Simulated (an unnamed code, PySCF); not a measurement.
The pair A = H2O (SMILES O) (first 3 atoms), B = ClF (SMILES FCl); geometry from B3LYP-D3(BJ)/def2-TZVP.
(charge 0, multiplicity 1):
```xyz
5

O     -0.329     0.464     0.027
H     -0.715    -0.333    -0.355
H      0.547     0.550    -0.368
F      0.388    -0.502     3.966
Cl     0.085    -0.093     2.376
```

Cores are frozen in the correlated methods. CBS(a, b) extrapolates the correlation energy as X⁻³ and adds the Hartree–Fock energy of set b. MP2 and its Hartree–Fock in aug-cc-pV(Q+d)Z are density fitted.

Programs: unnamed code; PySCF for the dispersion terms. Each number belongs to the level named beside it.

The monomers are drawn apart, rigid, along the line of their centres of mass. Counterpoise-corrected interaction energies (kcal/mol):

```
level                                                                 R = 4.039 Å  R = 5.019 Å
--------------------------------------------------------------------  -----------  -----------
PBE/def2-TZVPPD                                                           -2.6187      -0.7876
PBE-D3(BJ)/def2-TZVPPD                                                    -2.9358      -0.8942
wB97M-V/def2-TZVPPD                                                       -2.5191      -0.8702
MP2/CBS(aug-cc-pV(T+d)Z, aug-cc-pV(Q+d)Z) + ΔCCSD(T)/aug-cc-pV(T+d)Z      -2.4498      -0.8431
```

Question: R is the distance of the centres of mass. Find the local exponent m of E ∝ R⁻ᵐ between the two points.

Answer: 
m = ln(E₁/E₂)/ln(R₂/R₁): PBE/def2-TZVPPD 5.5; PBE-D3(BJ)/def2-TZVPPD 5.5; wB97M-V/def2-TZVPPD 4.9; MP2/CBS(aug-cc-pV(T+d)Z, aug-cc-pV(Q+d)Z) + ΔCCSD(T)/aug-cc-pV(T+d)Z 4.9. For scale, two fixed dipoles give m = 3, dipole and quadrupole 4, quadrupoles 5, and dispersion or dipole-induced dipole 6 at long range; at these distances several terms mix, and what is left of overlap and damping shifts m, so it need not match one of them.
